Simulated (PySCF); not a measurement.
PySCF input for trifluoromethane (CHF3), SMILES FC(F)F, PBE/def2-TZVPD. Geometry: B3LYP-D3(BJ)/def2-TZVP.

```python
import numpy as np
from pyscf import gto, scf, dft, lo
from pyscf.data import radii
from pyscf.prop.polarizability import rks as pol

mol = gto.M(
    atom='''
    F     1.08765644    0.62795874   -0.12838282
    C    -0.00000000   -0.00000000    0.33943876
    F     0.00000000   -1.25591748   -0.12838282
    F    -1.08765644    0.62795874   -0.12838282
    H     0.00000000   -0.00000000    1.42970348
    ''',
    basis='def2-TZVPD',
    charge=0,
    spin=0,
    symmetry=True,
    max_memory=1600,
    verbose=4,
)
mf = dft.RKS(mol, xc='pbe').density_fit(auxbasis='def2-universal-jkfit')
mf.grids.level = 3
mf.conv_tol = 1e-10
mf.max_cycle = 100
mf.kernel()
mf.analyze()

# [left out here: the lines that compute and print the populations, bond orders and multipoles]
```

Program output:

```
PySCF version 2.14.0

[INPUT] verbose = 4
[INPUT] num. atoms = 5
[INPUT] num. electrons = 34
[INPUT] charge = 0
[INPUT] spin (= nelec alpha-beta = 2S) = 0
[INPUT] symmetry True subgroup None
[INPUT] Mole.unit = angstrom
[INPUT] Symbol           X                Y                Z      unit          X                Y                Z       unit  Magmom
[INPUT]  1 F      1.087656440000   0.627958740000  -0.128382820000 AA    2.055372789219   1.186670036127  -0.242608368899 Bohr   0.0
[INPUT]  2 C      0.000000000000   0.000000000000   0.339438760000 AA    0.000000000000   0.000000000000   0.641446292462 Bohr   0.0
[INPUT]  3 F      0.000000000000  -1.255917480000  -0.128382820000 AA    0.000000000000  -2.373340072254  -0.242608368899 Bohr   0.0
[INPUT]  4 F     -1.087656440000   0.627958740000  -0.128382820000 AA   -2.055372789219   1.186670036127  -0.242608368899 Bohr   0.0
[INPUT]  5 H      0.000000000000   0.000000000000   1.429703480000 AA    0.000000000000   0.000000000000   2.701748016538 Bohr   0.0

nuclear repulsion = 133.129747835643
point group symmetry = C3v, use subgroup Cs
symmetry origin: [ 0.00000000e+00  0.00000000e+00 -5.55801803e-09]
symmetry axis x: [-1.08961541e-09  1.00000000e+00  3.44649680e-16]
symmetry axis y: [ 0.0000000e+00 -3.4464968e-16  1.0000000e+00]
symmetry axis z: [1.00000000e+00 1.08961541e-09 3.75535602e-25]
num. orbitals of irrep A' = 99
num. orbitals of irrep A" = 67
number of shells = 60
number of NR pGTOs = 228
number of NR cGTOs = 166
basis = def2-TZVPD
ecp = {}


******** <class 'pyscf.df.df_jk.DFSymAdaptedRKS'> ********
method = DFSymAdaptedRKS
initial guess = minao
damping factor = 0
level_shift factor = 0
DIIS = <class 'pyscf.scf.diis.CDIIS'>
diis_start_cycle = 1
diis_space = 8
diis_damp = 0
SCF conv_tol = 1e-10
SCF conv_tol_grad = None
SCF max_cycles = 100
direct_scf = False
XC library pyscf.dft.libxc version 7.1.2
    S. Lehtola, C. Steigemann, M. J. T. Oliveira, and M. A. L. Marques,  SoftwareX 7, 1–5 (2018)
[...]
MO #90 (A" #35), energy= 2.14825243008725 occ= 0
MO #91 (A' #56), energy= 2.30136911338816 occ= 0
MO #92 (A" #36), energy= 2.3013721743629 occ= 0
MO #93 (A" #37), energy= 2.32325047588286 occ= 0
MO #94 (A' #57), energy= 2.32325586326076 occ= 0
MO #95 (A' #58), energy= 2.45391446012123 occ= 0
MO #96 (A' #59), energy= 2.4774434532564 occ= 0
MO #97 (A' #60), energy= 2.67226159148519 occ= 0
MO #98 (A' #61), energy= 2.6774433912296 occ= 0
MO #99 (A" #38), energy= 2.67744357091475 occ= 0
MO #100 (A' #62), energy= 2.78800541091828 occ= 0
MO #101 (A" #39), energy= 2.80558689108782 occ= 0
MO #102 (A' #63), energy= 2.80558856611797 occ= 0
MO #103 (A" #40), energy= 3.12197236171482 occ= 0
MO #104 (A' #64), energy= 3.12197316087652 occ= 0
MO #105 (A" #41), energy= 3.1578789007322 occ= 0
MO #106 (A' #65), energy= 3.15789294452398 occ= 0
MO #107 (A" #42), energy= 3.1920705919552 occ= 0
MO #108 (A' #66), energy= 3.20180653431578 occ= 0
MO #109 (A" #43), energy= 3.20180750636793 occ= 0
MO #110 (A' #67), energy= 3.40494231314036 occ= 0
MO #111 (A' #68), energy= 3.41547057383777 occ= 0
MO #112 (A" #44), energy= 3.41547186992005 occ= 0
MO #113 (A' #69), energy= 3.47244514336157 occ= 0
MO #114 (A" #45), energy= 3.72776832611568 occ= 0
MO #115 (A' #70), energy= 3.72777204767988 occ= 0
MO #116 (A" #46), energy= 3.76597541906294 occ= 0
MO #117 (A' #71), energy= 3.77191335203228 occ= 0
MO #118 (A" #47), energy= 3.82687136425194 occ= 0
MO #119 (A' #72), energy= 3.8268738530773 occ= 0
MO #120 (A' #73), energy= 3.94963060381653 occ= 0
MO #121 (A" #48), energy= 3.94963251869689 occ= 0
MO #122 (A' #74), energy= 3.99714094457248 occ= 0
MO #123 (A' #75), energy= 4.29212582169815 occ= 0
MO #124 (A' #76), energy= 5.13998477288837 occ= 0
MO #125 (A" #49), energy= 5.15926838181029 occ= 0
MO #126 (A' #77), energy= 5.15926933384667 occ= 0
MO #127 (A" #50), energy= 6.68655846014618 occ= 0
MO #128 (A' #78), energy= 6.69312872759979 occ= 0
MO #129 (A" #51), energy= 6.6931313767591 occ= 0
MO #130 (A' #79), energy= 6.70214589003142 occ= 0
MO #131 (A" #52), energy= 6.70215846120784 occ= 0
MO #132 (A" #53), energy= 6.70385031286032 occ= 0
MO #133 (A' #80), energy= 6.71428683575888 occ= 0
MO #134 (A' #81), energy= 6.72618649132169 occ= 0
MO #135 (A" #54), energy= 6.72619260862736 occ= 0
MO #136 (A" #55), energy= 6.83488408666641 occ= 0
MO #137 (A' #82), energy= 6.83489069558707 occ= 0
MO #138 (A' #83), energy= 6.88753735393939 occ= 0
MO #139 (A" #56), energy= 6.98161771704585 occ= 0
MO #140 (A' #84), energy= 6.98162216443289 occ= 0
MO #141 (A' #85), energy= 7.03827416991435 occ= 0
MO #142 (A' #86), energy= 7.20874415200752 occ= 0
MO #143 (A" #57), energy= 7.20875788070293 occ= 0
MO #144 (A' #87), energy= 7.27516171769673 occ= 0
MO #145 (A" #58), energy= 7.42197082201084 occ= 0
MO #146 (A" #59), energy= 7.43828575673513 occ= 0
MO #147 (A' #88), energy= 7.43829257406296 occ= 0
MO #148 (A" #60), energy= 8.27527821354896 occ= 0
MO #149 (A' #89), energy= 8.2790765366585 occ= 0
MO #150 (A" #61), energy= 8.279102759031 occ= 0
MO #151 (A' #90), energy= 8.36496354003305 occ= 0
MO #152 (A" #62), energy= 8.36503493935583 occ= 0
MO #153 (A' #91), energy= 8.42876221800049 occ= 0
MO #154 (A" #63), energy= 8.57447122026251 occ= 0
MO #155 (A' #92), energy= 8.57447857538367 occ= 0
MO #156 (A" #64), energy= 8.57751268028642 occ= 0
MO #157 (A' #93), energy= 8.68700855737472 occ= 0
MO #158 (A' #94), energy= 8.85238318567067 occ= 0
MO #159 (A" #65), energy= 8.85240231021136 occ= 0
MO #160 (A' #95), energy= 8.98185485996962 occ= 0
MO #161 (A" #66), energy= 9.16459352056179 occ= 0
MO #162 (A' #96), energy= 9.16459428391607 occ= 0
MO #163 (A' #97), energy= 22.5013256618907 occ= 0
MO #164 (A" #67), energy= 56.7634964117895 occ= 0
MO #165 (A' #98), energy= 56.7635021781752 occ= 0
MO #166 (A' #99), energy= 56.8178131502407 occ= 0
 ** Mulliken pop on meta-lowdin orthogonal AOs  **
 ** Mulliken pop  **
pop of  0 F 1s            1.99995
pop of  0 F 2s            1.84000
pop of  0 F 3s            0.00487
pop of  0 F 4s            0.00078
pop of  0 F 5s            0.00033
pop of  0 F 6s            0.00032
pop of  0 F 2px           1.66642
pop of  0 F 2py           1.83534
pop of  0 F 2pz           1.88133
pop of  0 F 3px           0.00212
pop of  0 F 3py           0.00296
pop of  0 F 3pz           0.00434
pop of  0 F 4px           0.00039
pop of  0 F 4py           0.00036
pop of  0 F 4pz           0.00034
pop of  0 F 5px           0.00047
pop of  0 F 5py           0.00035
pop of  0 F 5pz           0.00040
pop of  0 F 3dxy          0.00285
pop of  0 F 3dyz          0.00086
pop of  0 F 3dz^2         0.00115
pop of  0 F 3dxz          0.00193
pop of  0 F 3dx2-y2       0.00191
pop of  0 F 4dxy          0.00078
pop of  0 F 4dyz          0.00029
pop of  0 F 4dz^2         0.00031
pop of  0 F 4dxz          0.00057
pop of  0 F 4dx2-y2       0.00054
pop of  0 F 5dxy          0.00029
pop of  0 F 5dyz          0.00019
pop of  0 F 5dz^2         0.00010
pop of  0 F 5dxz          0.00032
pop of  0 F 5dx2-y2       0.00040
pop of  0 F 4f-3          0.00012
pop of  0 F 4f-2          0.00008
pop of  0 F 4f-1          0.00002
pop of  0 F 4f+0          0.00005
pop of  0 F 4f+1          0.00005
pop of  0 F 4f+2          0.00005
pop of  0 F 4f+3          0.00007
pop of  1 C 1s            1.99987
pop of  1 C 2s            0.90476
pop of  1 C 3s            0.01019
pop of  1 C 4s            0.00069
pop of  1 C 5s            0.00027
pop of  1 C 6s            0.00006
pop of  1 C 2px           0.67956
pop of  1 C 2py           0.67956
pop of  1 C 2pz           1.00755
pop of  1 C 3px           0.01076
pop of  1 C 3py           0.01076
pop of  1 C 3pz           0.01033
pop of  1 C 4px           0.00108
pop of  1 C 4py           0.00108
pop of  1 C 4pz           0.00114
pop of  1 C 3dxy          0.00529
pop of  1 C 3dyz          0.00478
pop of  1 C 3dz^2         0.00527
pop of  1 C 3dxz          0.00478
pop of  1 C 3dx2-y2       0.00529
pop of  1 C 4dxy          0.00031
pop of  1 C 4dyz          0.00009
pop of  1 C 4dz^2         0.00024
pop of  1 C 4dxz          0.00009
pop of  1 C 4dx2-y2       0.00031
pop of  1 C 5dxy          0.00032
pop of  1 C 5dyz          0.00015
pop of  1 C 5dz^2         0.00012
pop of  1 C 5dxz          0.00015
pop of  1 C 5dx2-y2       0.00032
pop of  1 C 4f-3          0.00077
pop of  1 C 4f-2          0.00006
pop of  1 C 4f-1          0.00026
pop of  1 C 4f+0          0.00122
pop of  1 C 4f+1          0.00026
pop of  1 C 4f+2          0.00006
pop of  1 C 4f+3          0.00066
pop of  2 F 1s            1.99995
pop of  2 F 2s            1.84000
pop of  2 F 3s            0.00487
pop of  2 F 4s            0.00078
pop of  2 F 5s            0.00033
pop of  2 F 6s            0.00032
pop of  2 F 2px           1.91979
pop of  2 F 2py           1.58196
pop of  2 F 2pz           1.88132
pop of  2 F 3px           0.00337
pop of  2 F 3py           0.00170
pop of  2 F 3pz           0.00434
pop of  2 F 4px           0.00034
pop of  2 F 4py           0.00040
pop of  2 F 4pz           0.00034
pop of  2 F 5px           0.00028
pop of  2 F 5py           0.00054
pop of  2 F 5pz           0.00040
pop of  2 F 3dxy          0.00144
pop of  2 F 3dyz          0.00246
pop of  2 F 3dz^2         0.00115
pop of  2 F 3dxz          0.00032
pop of  2 F 3dx2-y2       0.00332
pop of  2 F 4dxy          0.00042
pop of  2 F 4dyz          0.00071
pop of  2 F 4dz^2         0.00031
pop of  2 F 4dxz          0.00015
pop of  2 F 4dx2-y2       0.00090
pop of  2 F 5dxy          0.00045
pop of  2 F 5dyz          0.00039
pop of  2 F 5dz^2         0.00010
pop of  2 F 5dxz          0.00012
pop of  2 F 5dx2-y2       0.00024
pop of  2 F 4f-3          0.00012
pop of  2 F 4f-2          0.00003
pop of  2 F 4f-1          0.00007
pop of  2 F 4f+0          0.00005
pop of  2 F 4f+1          0.00000
pop of  2 F 4f+2          0.00010
pop of  2 F 4f+3          0.00007
pop of  3 F 1s            1.99995
pop of  3 F 2s            1.84000
pop of  3 F 3s            0.00487
pop of  3 F 4s            0.00078
pop of  3 F 5s            0.00033
pop of  3 F 6s            0.00032
pop of  3 F 2px           1.66642
pop of  3 F 2py           1.83534
pop of  3 F 2pz           1.88133
pop of  3 F 3px           0.00212
pop of  3 F 3py           0.00296
pop of  3 F 3pz           0.00434
pop of  3 F 4px           0.00039
pop of  3 F 4py           0.00036
pop of  3 F 4pz           0.00034
pop of  3 F 5px           0.00047
pop of  3 F 5py           0.00035
pop of  3 F 5pz           0.00040
pop of  3 F 3dxy          0.00285
pop of  3 F 3dyz          0.00086
pop of  3 F 3dz^2         0.00115
pop of  3 F 3dxz          0.00193
pop of  3 F 3dx2-y2       0.00191
pop of  3 F 4dxy          0.00078
pop of  3 F 4dyz          0.00029
pop of  3 F 4dz^2         0.00031
pop of  3 F 4dxz          0.00057
pop of  3 F 4dx2-y2       0.00054
pop of  3 F 5dxy          0.00029
pop of  3 F 5dyz          0.00019
pop of  3 F 5dz^2         0.00010
pop of  3 F 5dxz          0.00032
pop of  3 F 5dx2-y2       0.00040
pop of  3 F 4f-3          0.00012
pop of  3 F 4f-2          0.00008
pop of  3 F 4f-1          0.00002
pop of  3 F 4f+0          0.00005
pop of  3 F 4f+1          0.00005
pop of  3 F 4f+2          0.00005
pop of  3 F 4f+3          0.00007
pop of  4 H 1s            0.86905
pop of  4 H 2s            0.00769
pop of  4 H 3s            0.00397
pop of  4 H 2px           0.00154
pop of  4 H 2py           0.00154
pop of  4 H 2pz           0.00157
pop of  4 H 3px           0.00159
pop of  4 H 3py           0.00159
pop of  4 H 3pz           0.00110
 [note: PySCF takes these on meta-Lowdin orbitals]
 ** Mulliken atomic charges  **
charge of    0F =     -0.25398
charge of    1C =      0.65158
charge of    2F =     -0.25398
charge of    3F =     -0.25398
charge of    4H =      0.11036
Dipole moment(X, Y, Z, Debye):  0.00000, -0.00003,  1.50150
Mulliken charges [-0.1693  0.4603 -0.1693 -0.1693  0.0475] spin [0. 0. 0. 0. 0.]
lowdin charges [ 0.1253 -0.5335  0.1253  0.1253  0.1575] spin [0. 0. 0. 0. 0.]
meta_lowdin charges [-0.254   0.6516 -0.254  -0.254   0.1104] spin [0. 0. 0. 0. 0.]
IAO charges [-0.27    0.6598 -0.27   -0.27    0.1501] spin [0. 0. 0. 0. 0.]
bond order F1-C2: Mayer 1.038, Wiberg (Lowdin) 1.958
bond order F1-F3: Mayer 0.024, Wiberg (Lowdin) 0.346
bond order C2-F3: Mayer 1.038, Wiberg (Lowdin) 1.958
bond order F1-F4: Mayer 0.024, Wiberg (Lowdin) 0.346
bond order C2-F4: Mayer 1.038, Wiberg (Lowdin) 1.958
bond order F3-F4: Mayer 0.024, Wiberg (Lowdin) 0.346
bond order F1-H5: Mayer 0.018, Wiberg (Lowdin) 0.158
bond order C2-H5: Mayer 1.031, Wiberg (Lowdin) 0.717
bond order F3-H5: Mayer 0.018, Wiberg (Lowdin) 0.158
bond order F4-H5: Mayer 0.018, Wiberg (Lowdin) 0.158
dipole / D [-0.     -0.      1.5015] traceless quadrupole (Buckingham) / D A [[-1.6776 -0.     -0.    ]
 [-0.     -1.6776  0.    ]
 [-0.      0.      3.3551]]
ESP charges [-0.1506  0.3433 -0.15   -0.1506  0.1078]
Isotropic polarizability 20.0547887188
Polarizability anisotropy 1.46522162197
```

The calculation finished and met its thresholds.

Cost: very roughly 16 core-seconds.
